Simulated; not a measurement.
Reaction (substitution at a C–N bond): `NCOC=O` + CH₃OH → `COCOC=O` + NH₃

Isolated molecules relaxed with PBE0-D4/def2-TZVP; ΔE leaves out vibrations. CBS: MP2 limit from def2 TZ/QZ plus the TZ coupled-cluster correction, frozen cores. This one scheme is used for every species. DFT in def2-TZVPP. B3LYP here is the variant with VWN-RPA as its local correlation; programs differ in this. HSE06 is defined as in plane-wave codes. Each species was taken in one conformer, which may not be the lowest.

| level | ΔE (eV) |
| --- | --- |
| B3LYP-D4 | 0.02 |
| HSE06-D4 | 0.05 |
| B2PLYP | 0.03 |
| PBE | 0.06 |
| BLYP | 0.05 |
| RPA@PBE/def2-TZVPP | -0.01 |
| MP2/def2-TZVPP | 0.02 |
| HF/CBS(def2) | 0.02 |

**Question.** What does CCSD(T)/CBS give? (An estimate is asked.)

**Answer.** Computed: +0.02 eV. The listed levels differ from it by 0.00, 0.03, 0.01, 0.04, 0.03, -0.03, 0.00, 0.00 eV.

Largest T1 diagnostic among the species: 0.015.

Leaving LDA and LC-ωPBE aside and taking each functional with its dispersion term where it has one, the values, not all of them listed here, spread over 0.06 eV, from B97M-V to HSE06-D4. LDA lies −0.04 eV from PBE without D4.

CCSD(T)/CBS has its own doubt, a few kJ/mol and more with outer-core shells, so smaller differences from it don't rank the levels.

Wall-clock times of runs on species here (4 to 12 atoms): LC-wPBE/def2-TZVPP single point (2 runs), 0.75 to 2.3 s each; PBE0-D4/def2-TZVP vibrational analysis (4 runs), 7.5 s to 3.2 min each. They ran on 2 to 4 threads of AMD EPYC 7R13 or AMD EPYC 7R43 (where recorded). Some hosts were shared, so the times are rough. The program was a development build.
